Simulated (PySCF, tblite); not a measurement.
# C₄H₄N₂: deprotonation

Aim: compute the deprotonation of C₄H₄N₂ (`N#CCCC#N`).

Computed with tblite 0.8.0 and PySCF 2.14.0 and routines of our own; the level stands in each step. Atoms count from 0.

## Step 1: The starting structure

10 atoms, charge 0, multiplicity 1; geometry from: start built from the parent or by distance geometry.

## Step 2: Optimising the geometry with GFN2-xTB

The job: settings as JSON, then the geometry in Å.

```
{"job": {"kind": "relax", "xc": "GFN2-xTB", "basis": "xTB"}, "charge": 0, "multiplicity": 1}
N     -2.920600    -0.413100    -0.223500
C     -1.878600     0.042000    -0.151900
C     -0.489900     0.560200    -0.013000
C      0.504800    -0.553200    -0.004400
C      1.864600    -0.037200     0.140300
N      2.925900     0.405300     0.209400
H     -0.302800     1.241500    -0.873100
H     -0.413900     1.185500     0.897700
H      0.312200    -1.242500     0.860900
H      0.416000    -1.179100    -0.887400
```

Started as:

```
OMP_NUM_THREADS=1 python redox_run.py task.json out
```

One launch serves the whole session: the jobs run in the order shown.

Output:

```text
step      E/eV     max force
  0    -445.14754    2.060
  1    -445.18041    3.085
  2    -445.21401    1.527
  3    -445.24458    0.865
  4    -445.23942    1.536
  5    -445.25251    0.321
  6    -445.25549    0.174
  7    -445.25774    0.123
  8    -445.25800    0.048
  9    -445.25811    0.029
 10    -445.25816    0.027
 11    -445.25818    0.012
 12    -445.25819    0.010
 13    -445.25820    0.016
 14    -445.25821    0.019
 15    -445.25823    0.013
 16    -445.25824    0.010
```

The steps of the relaxation: (the energy doesn't fall at every step)

```csv
step,energy from step 0 (eV),largest force (eV/Å)
0,0.0000,2.0604
1,-0.0329,3.0853
2,-0.0665,1.5273
3,-0.0970,0.8653
4,-0.0919,1.5361
5,-0.1050,0.3212
6,-0.1080,0.1736
7,-0.1102,0.1230
8,-0.1105,0.0478
9,-0.1106,0.0287
10,-0.1106,0.0275
11,-0.1106,0.0123
12,-0.1107,0.0105
13,-0.1107,0.0160
14,-0.1107,0.0191
15,-0.1107,0.0131
16,-0.1107,0.0101
```

Distances of close pairs at the start and the end, largest changes first:

```csv
bond,before (Å),after (Å),change (Å)
C1–C2,1.489,1.442,-0.047
C2–C3,1.493,1.540,+0.047
C3–H8,1.123,1.094,-0.029
C3–C4,1.462,1.442,-0.020
C2–H6,1.113,1.094,-0.019
C2–H7,1.107,1.094,-0.013
C4–N5,1.152,1.142,-0.010
C3–H9,1.086,1.094,+0.008
```

The final coordinates are the input of the step that follows.

## Step 3: Vibrational analysis with GFN2-xTB

The job: settings as JSON, then the geometry in Å.

```
{"job": {"kind": "ir", "xc": "GFN2-xTB", "basis": "xTB"}, "charge": 0, "multiplicity": 1}
N     -2.894755    -0.394610    -0.224353
C     -1.846256     0.049328    -0.133956
C     -0.509472     0.576966    -0.020264
C      0.512962    -0.574034     0.012721
C      1.850911    -0.048624     0.123249
N      2.900195     0.394098     0.210652
H     -0.316074     1.232619    -0.874362
H     -0.442000     1.172765     0.894930
H      0.319464    -1.228267     0.867899
H      0.442791    -1.170932    -0.901572
```

Output:

```text
mode    cm-1     km/mol
  1      60.9     21.34
  2     125.1     23.30
  3     212.5      0.00
  4     366.7      0.00
  5     399.5      5.79
  6     517.0      0.00
  7     519.8      7.64
  8     778.1     20.48
  9     976.6      0.00
 10     981.3      0.00
 11     992.8     17.00
 12    1057.8      0.00
 13    1100.0      4.15
 14    1214.2      0.00
 15    1229.1     18.55
 16    1317.7      0.00
 17    1425.0      0.01
 18    1425.9     18.12
 19    2418.0    363.42
 20    2418.5     14.89
 21    2955.9      0.00
 22    2968.3     14.54
 23    2969.0      0.00
 24    2978.5     12.80
ZPE 187.863  H(298)-E 206.779  G(298)-E 111.549 kJ/mol  S 319.40 J/(mol K)
```

Which atoms move in the most intense modes:

```csv
cm⁻¹,km/mol,atoms
61,21.3,"N5 23 %, N0 23 %, C3 20 %, C2 19 %"
125,23.3,"N0 28 %, N5 28 %, C3 18 %, C2 18 %"
778,20.5,"H6 20 %, H8 20 %, H9 20 %, H7 20 %"
993,17.0,"C2 24 %, C3 23 %, N0 13 %, N5 12 %"
1229,18.6,"H7 18 %, H8 18 %, H6 17 %, H9 17 %"
1426,18.1,"H7 24 %, H6 24 %, H9 21 %, H8 21 %"
2418,363.4,"C4 42 %, N5 27 %, C1 18 %, N0 12 %"
2418,14.9,"C1 42 %, N0 27 %, C4 18 %, N5 12 %"
```

## Step 4: Relaxing the molecule at PBE0-D3(BJ)/ma-def2-SVP

Settings changed since step 3:

```diff
@@ -1,2 +1,2 @@
-{"job": {"kind": "ir", "xc": "GFN2-xTB", "basis": "xTB"}, "charge": 0, "multiplicity": 1}
+{"job": {"xc": "PBE0", "basis": "ma-def2-SVP", "d3": "d3bj", "grid": 1, "kind": "geom"}, "charge": 0, "multiplicity": 1}
 N     -2.894755    -0.394610    -0.224353
```

Output:

```text
step   0  E = -263.80110514  max force = 0.034439
step   1  E = -263.80284412  max force = 0.002729
step   2  E = -263.80286183  max force = 0.000322
step   3  E = -263.80286427  max force = 0.000388
optimisation converged
```

Run time: 25 s. Hardware: 1 thread of Arm Neoverse V1, shared host.

Relaxation path:

```csv
step,energy from step 0 (eV),largest force component (eV/Å)
0,0.0000,1.7709
1,-0.0473,0.1403
2,-0.0478,0.0166
3,-0.0479,0.0200
```

Distances of close pairs at the start and the end, largest changes first:

```csv
bond,before (Å),after (Å),change (Å)
C1–C2,1.442,1.457,+0.016
C3–C4,1.442,1.457,+0.015
N0–C1,1.142,1.157,+0.014
C4–N5,1.142,1.157,+0.014
C2–H6,1.094,1.101,+0.007
C3–H8,1.094,1.101,+0.007
C2–H7,1.094,1.101,+0.007
C3–H9,1.094,1.101,+0.007
```

The end geometry stands in the next job.

```csv
at the end point,value
point group (found at 0.08 Å tolerance),C2h
"rotational constants (GHz, main isotopes)","25.767, 1.484, 1.428"
dipole moment (D),0.00
```

## Step 5: Harmonic vibrations (C₄H₄N₂): PBE0-D3(BJ)/ma-def2-SVP

The job: settings as JSON, then the geometry in Å.

```
{"job": {"xc": "PBE0", "basis": "ma-def2-SVP", "d3": "d3bj", "grid": 2, "kind": "hessian"}, "charge": 0, "multiplicity": 1}
N     -2.944170    -0.388399    -0.193109
C     -1.874863     0.045326    -0.113625
C     -0.517786     0.566806    -0.014967
C      0.521885    -0.564605     0.006500
C      1.879079    -0.043272     0.104148
N      2.948631     0.390081     0.182344
H     -0.335472     1.240060    -0.866934
H     -0.439971     1.177797     0.897714
H      0.339932    -1.237531     0.858802
H      0.443618    -1.175937    -0.905919
```

Output:

```text
coarse grid: 8952 points
cycle   1  E = -263.6926986388  dE =  6.916e-01  |g| = 5.410e-01  |ddm| = 4.301e+00
cycle   2  E = -263.3494938371  dE =  3.432e-01  |g| = 1.346e+00  |ddm| = 2.201e+00
cycle   3  E = -263.7691347740  dE = -4.196e-01  |g| = 5.027e-02  |ddm| = 1.496e+00
cycle   4  E = -263.7696367762  dE = -5.020e-04  |g| = 2.620e-02  |ddm| = 1.093e-01
cycle   5  E = -263.7698140924  dE = -1.773e-04  |g| = 4.389e-03  |ddm| = 5.055e-02
cycle   6  E = -263.7698186294  dE = -4.537e-06  |g| = 1.024e-03  |ddm| = 7.523e-03
final grid: 88304 points
cycle   7  E = -263.8028115896  dE = -1.735e-05  |g| = 5.263e-03  |ddm| = 5.406e-02
cycle   8  E = -263.8028114780  dE =  1.116e-07  |g| = 5.387e-03  |ddm| = 1.638e-02
cycle   9  E = -263.8028187769  dE = -7.299e-06  |g| = 7.567e-04  |ddm| = 8.561e-03
cycle  10  E = -263.8028188837  dE = -1.068e-07  |g| = 3.626e-04  |ddm| = 1.099e-03
cycle  11  E = -263.8028189121  dE = -2.845e-08  |g| = 4.175e-05  |ddm| = 3.872e-04
cycle  12  E = -263.8028189126  dE = -4.322e-10  |g| = 7.096e-06  |ddm| = 9.028e-05
cycle  13  E = -263.8028189126  dE = -1.069e-11  |g| = 1.202e-06  |ddm| = 1.790e-05
converged SCF energy = -263.8028189126

mode    cm-1
  1      80.4
  2     130.8
  3     224.5
  4     365.3
  5     409.1
  6     525.3
  7     536.6
  8     763.8
  9     965.3
 10     988.2
 11    1018.4
 12    1062.1
 13    1192.8
 14    1272.6
 15    1299.4
 16    1386.6
 17    1436.7
 18    1443.3
 19    2411.2
 20    2412.5
 21    3087.3
 22    3095.0
 23    3141.7
 24    3158.2
ZPE 193.837  H(298)-E 212.465  G(298)-E 117.749 kJ/mol  S 317.68 J/(mol K)
```

It took 5 min on 1 thread of Arm Neoverse V1, shared host; peak memory 1.7 GiB.

Zero-point energy 193.84 kJ/mol (xTB gave 187.86).

## Step 6: Single point (C₄H₄N₂): PBE0-D3(BJ)/ma-def2-TZVP

Geometry: PBE0-D3(BJ)/ma-def2-SVP.

Settings changed since step 5:

```diff
@@ -1,2 +1,2 @@
-{"job": {"xc": "PBE0", "basis": "ma-def2-SVP", "d3": "d3bj", "grid": 2, "kind": "hessian"}, "charge": 0, "multiplicity": 1}
+{"job": {"kind": "sp", "xc": "PBE0", "basis": "ma-def2-TZVP", "d3": "d3bj", "grid": 2}, "charge": 0, "multiplicity": 1}
 N     -2.944170    -0.388399    -0.193109
```

Output:

```text
coarse grid: 8952 points
cycle   1  E = -264.0204504701  dE =  7.210e-01  |g| = 5.689e-01  |ddm| = 2.793e+00
cycle   2  E = -263.6718717517  dE =  3.486e-01  |g| = 1.380e+00  |ddm| = 1.634e+00
cycle   3  E = -264.1006048925  dE = -4.287e-01  |g| = 6.627e-02  |ddm| = 1.046e+00
cycle   4  E = -264.1014526583  dE = -8.478e-04  |g| = 3.340e-02  |ddm| = 1.130e-01
cycle   5  E = -264.1017206800  dE = -2.680e-04  |g| = 5.552e-03  |ddm| = 3.096e-02
cycle   6  E = -264.1017275289  dE = -6.849e-06  |g| = 1.496e-03  |ddm| = 6.180e-03
final grid: 88304 points
cycle   7  E = -264.0887881920  dE = -4.458e-05  |g| = 6.183e-03  |ddm| = 1.511e-01
cycle   8  E = -264.0887877485  dE =  4.435e-07  |g| = 6.229e-03  |ddm| = 1.058e-02
cycle   9  E = -264.0887968990  dE = -9.150e-06  |g| = 7.176e-04  |ddm| = 4.744e-03
cycle  10  E = -264.0887969588  dE = -5.987e-08  |g| = 5.244e-04  |ddm| = 9.643e-04
cycle  11  E = -264.0887970131  dE = -5.426e-08  |g| = 1.273e-04  |ddm| = 3.829e-04
cycle  12  E = -264.0887970167  dE = -3.656e-09  |g| = 1.136e-05  |ddm| = 1.274e-04
converged SCF energy = -264.0887970167
```

It took 11 s on 1 thread of Arm Neoverse V1, shared host; peak memory 0.65 GiB.

## Step 7: Relaxing the molecule with GFN2-xTB

This step treats C₄H₃N₂−, `N#CCC=C=[N-]`.

The job: settings as JSON, then the geometry in Å.

```
{"job": {"kind": "relax", "xc": "GFN2-xTB", "basis": "xTB"}, "charge": -1, "multiplicity": 1}
N     -2.927900    -0.394500    -0.198400
C     -1.885600     0.054000    -0.136600
C     -0.500300     0.559200    -0.011800
C      0.519400    -0.550000    -0.014100
C      1.875900    -0.047100     0.115500
N      2.937600     0.388400     0.173600
H     -0.439500     1.183600     0.886700
H      0.351400    -1.228500     0.863800
H      0.452600    -1.182800    -0.907100
```

Output:

```text
step      E/eV     max force
  0    -435.70203    7.202
  1    -435.33675   10.577
  2    -435.97983    2.022
  3    -435.99379    2.025
  4    -436.02126    1.556
  5    -436.04215    0.814
  6    -436.05744    0.528
  7    -436.08152    0.368
  8    -436.08827    0.264
  9    -436.09827    0.299
 10    -436.10576    0.378
 11    -436.11270    0.344
 12    -436.11725    0.180
 13    -436.11958    0.128
 14    -436.12100    0.130
 15    -436.12206    0.083
 16    -436.12278    0.075
 17    -436.12345    0.080
 18    -436.12416    0.094
 19    -436.12494    0.091
 20    -436.12580    0.084
 21    -436.12688    0.138
 22    -436.12845    0.203
 23    -436.13066    0.239
 24    -436.13318    0.211
 25    -436.13546    0.137
 26    -436.13720    0.123
 27    -436.13916    0.130
 28    -436.14137    0.193
 29    -436.14370    0.478
 30    -436.14587    0.243
 31    -436.15039    0.315
 32    -436.15519    0.178
 33    -436.15917    0.255
 34    -436.16364    0.741
 35    -436.17044    0.395
 36    -436.17982    0.461
 37    -436.14228    1.679
 38    -436.19098    0.387
 39    -436.19683    0.275
 40    -436.20421    1.157
 41    -436.21717    0.193
 42    -436.22488    0.198
 43    -436.22504    0.914
 44    -436.24000    0.187
 45    -436.24454    0.173
 46    -436.24928    0.834
 47    -436.26029    0.428
 48    -436.26578    0.307
 49    -436.27399    0.449
 50    -436.27761    0.343
 51    -436.27985    0.169
 52    -436.28208    0.115
 53    -436.28354    0.167
 54    -436.28489    0.153
 55    -436.28581    0.096
 56    -436.28630    0.065
 57    -436.28656    0.069
 58    -436.28672    0.056
 59    -436.28686    0.036
 60    -436.28697    0.021
 61    -436.28704    0.021
 62    -436.28706    0.027
 63    -436.28708    0.030
 64    -436.28711    0.029
 65    -436.28716    0.020
 66    -436.28721    0.017
 67    -436.28725    0.022
 68    -436.28727    0.023
 69    -436.28728    0.019
 70    -436.28729    0.014
 71    -436.28730    0.011
 72    -436.28731    0.010
```

Along the way: (not every step is listed) (the energy doesn't fall at every step)

```csv
step,energy from step 0 (eV),largest force (eV/Å)
0,0.0000,7.2020
1,0.3653,10.5767
2,-0.2778,2.0218
3,-0.2918,2.0249
4,-0.3192,1.5557
5,-0.3401,0.8138
6,-0.3554,0.5277
7,-0.3795,0.3677
8,-0.3862,0.2643
13,-0.4176,0.1285
18,-0.4221,0.0941
23,-0.4286,0.2391
28,-0.4393,0.1926
33,-0.4571,0.2546
38,-0.4890,0.3870
43,-0.5230,0.9145
48,-0.5638,0.3065
53,-0.5815,0.1674
58,-0.5847,0.0558
63,-0.5851,0.0300
67,-0.5852,0.0221
68,-0.5852,0.0233
69,-0.5853,0.0193
70,-0.5853,0.0145
71,-0.5853,0.0106
72,-0.5853,0.0097
```

Distances of close pairs at the start and the end, largest changes first:

```csv
bond,before (Å),after (Å),change (Å)
C1–C2,1.480,1.356,-0.124
N0–C1,1.136,1.172,+0.036
C3–H7,1.122,1.103,-0.019
C3–C4,1.453,1.439,-0.014
C2–H6,1.096,1.087,-0.009
C4–N5,1.149,1.157,+0.008
C2–C3,1.507,1.509,+0.002
C3–H8,1.097,1.096,-0.001
```

The next job starts from the end point, and lists it.

## Step 8: Harmonic vibrations with GFN2-xTB

The job: settings as JSON, then the geometry in Å.

```
{"job": {"kind": "ir", "xc": "GFN2-xTB", "basis": "xTB"}, "charge": -1, "multiplicity": 1}
N     -2.511259     0.408022    -1.033752
C     -1.595349     0.294162    -0.310741
C     -0.628148     0.052654     0.608863
C      0.545253    -0.830108     0.260828
C      1.558789     0.075307    -0.210762
N      2.272512     0.927687    -0.531105
H     -0.463746     0.787801     1.392020
H      0.927028    -1.395379     1.127977
H      0.278397    -1.537892    -0.531798
```

Output:

```text
mode    cm-1     km/mol
  1      66.4      4.90
  2     198.3     11.64
  3     205.8      8.73
  4     346.8     19.56
  5     408.3     67.91
  6     459.5     17.52
  7     472.3     10.77
  8     572.5      5.05
  9     872.4      7.74
 10     962.7     18.31
 11     996.9      1.06
 12    1127.2      0.65
 13    1157.3     16.09
 14    1240.4      3.37
 15    1361.5     11.25
 16    1427.4      1.26
 17    2268.9   1078.03
 18    2313.1    388.87
 19    2792.5    164.70
 20    2919.3     60.32
 21    2970.0    165.54
ZPE 150.369  H(298)-E 169.398  G(298)-E 72.223 kJ/mol  S 325.92 J/(mol K)
```

The strongest bands and the atoms that carry them (share of the mass-weighted mode):

```csv
cm⁻¹,km/mol,atoms
347,19.6,"C4 46 %, N5 17 %, H7 12 %, H8 10 %"
408,67.9,"H6 32 %, C1 27 %, C2 20 %"
963,18.3,"C3 48 %, N5 25 %"
2269,1078.0,"C1 57 %, N0 29 %"
2313,388.9,"C4 53 %, N5 34 %"
2792,164.7,H7 93 %
2919,60.3,H8 93 %
2970,165.5,H6 93 %
```

## Step 9: Relaxing the molecule at PBE0-D3(BJ)/ma-def2-SVP

This step treats C4H3N2−, `N#CCC=C=[N-]`.

Settings changed since step 8:

```diff
@@ -1,2 +1,2 @@
-{"job": {"kind": "ir", "xc": "GFN2-xTB", "basis": "xTB"}, "charge": -1, "multiplicity": 1}
+{"job": {"xc": "PBE0", "basis": "ma-def2-SVP", "d3": "d3bj", "grid": 1, "kind": "geom"}, "charge": -1, "multiplicity": 1}
 N     -2.511259     0.408022    -1.033752
```

Output:

```text
step   0  E = -263.21746161  max force = 0.021321
step   1  E = -263.22384142  max force = 0.005587
step   2  E = -263.22437778  max force = 0.001273
step   3  E = -263.22444026  max force = 0.000537
step   4  E = -263.22444679  max force = 0.000194
optimisation converged
```

It took 22 s on 1 thread of Arm Neoverse V1, shared host.

Step by step:

```csv
step,energy from step 0 (eV),largest force component (eV/Å)
0,0.0000,1.0964
1,-0.1736,0.2873
2,-0.1882,0.0655
3,-0.1899,0.0276
4,-0.1901,0.0100
```

Distances of close pairs at the start and the end, largest changes first:

```csv
bond,before (Å),after (Å),change (Å)
C3–C4,1.439,1.478,+0.040
C1–C2,1.356,1.386,+0.029
N0–C1,1.172,1.183,+0.011
C3–H8,1.096,1.104,+0.008
C2–C3,1.509,1.501,-0.008
C2–H6,1.087,1.094,+0.007
C3–H7,1.103,1.109,+0.005
C4–N5,1.157,1.162,+0.005
```

The next job starts from the end point, and lists it.

```csv
at the end point,value
point group (found at 0.08 Å tolerance),C1
"rotational constants (GHz, main isotopes)","10.544, 1.836, 1.676"
```

[end of part 1 of 3]
